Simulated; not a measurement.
Input file:

```yaml
crystal:
  periodic: [false, false, false]
  atoms:
    - {symbol: B, position_ang: [-0.146148, 0.051902, 1.579122]}
    - {symbol: Na, position_ang: [-0.001730, 0.051902, -0.875492]}
    - {symbol: H, position_ang: [1.239253, -2.879931, 1.486610]}
    - {symbol: H, position_ang: [0.367749, 1.139426, 1.544806]}
basis:
  gaussian: {orbitals: 6-31G}
magnetization: {spin_polarized: false, initial_magnetization: 2}
correlation: {method: sc_nevpt2, electrons: outside_noble_gas, active_space: {window: {electrons: 4, orbitals: 4}, states: [{multiplicity: 4, weights: []}]}}
scf: {lower_state_search: full}
```

```sh
$ dft run in.yaml --threads 1 --pin off --events-out ev --progress --plain --max-ram 2393MiB
```

Question: How does this run end?

Answer: Refused. The input was made wrong on purpose (impossible set of states or weights), so the run isn't a sound calculation of what was asked.
```
Error: set 0 has no weights, but each of its states needs one positive weight
```

Timing: the calculation behind this (4 atoms in its input) lasted 0.03 s of wall time on one thread of Arm Neoverse V1. The host was shared with other jobs. The program was a development build.
